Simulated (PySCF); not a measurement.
Gas-phase reaction: Al2H6 + 3 C4H6 (cyclic) ⇌ 2 Al(CH3)3 + 6 CH

Method: PySCF energies plus ideal-gas RRHO corrections (1 bar). † marks an energy on the PBE0/def2-TZVP geometry and frequencies. Open shells (unrestricted): CH (multiplicity 2, electronic degeneracy 4); the rest are closed-shell singlets. Spin-orbit splitting is ignored; it lowers the true energy and changes the entropy of CH. B3LYP is the form with VWN-RPA correlation. Methyl groups turn as free rotors in Al(CH3)3. Al2H6: computed as isolated molecules; such fragments, hydroxides, amides, oligomers or adducts are transient or little studied in the gas. The harmonic model lacks anharmonicity and excited electronic states, which grow with temperature; levels with a mode under 35 cm⁻¹ are left out. Warning, spin contamination: CH (B3LYP/def2-TZVP†, BLYP/def2-TZVP†, PBE0/def2-QZVP†, r2SCAN/def2-TZVP†, LDA/def2-TZVP†, ωB97M-V/def2-TZVP†).

ΔH° and ΔS° at 298 K: B3LYP/def2-TZVP† 2782 kJ, 733 J/K; BLYP/def2-TZVP† 2764 kJ, 733 J/K; PBE0/def2-QZVP† 2951 kJ, 733 J/K; r2SCAN/def2-TZVP† 2888 kJ, 733 J/K; LDA/def2-TZVP† 3518 kJ, 733 J/K; ωB97M-V/def2-TZVP† 2863 kJ, 733 J/K.

Q: With the heat capacities included, give log10 K (1 bar) at 600, 800, 1400, 1800, 2500 K from B3LYP/def2-TZVP†, BLYP/def2-TZVP†, PBE0/def2-QZVP†, r2SCAN/def2-TZVP†, LDA/def2-TZVP†, ωB97M-V/def2-TZVP†.

A: 
```csv
T (K),B3LYP/def2-TZVP†,BLYP/def2-TZVP†,PBE0/def2-QZVP†,r2SCAN/def2-TZVP†,LDA/def2-TZVP†,ωB97M-V/def2-TZVP†
600,-203.0,-201.5,-217.8,-212.3,-267.1,-210.0
800,-142.0,-140.9,-153.1,-149.0,-190.1,-147.3
1400,-63.9,-63.2,-70.2,-67.8,-91.3,-66.9
1800,-41.0,-40.4,-45.9,-44.0,-62.3,-43.3
2500,-18.8,-18.4,-22.3,-21.0,-34.1,-20.4
```
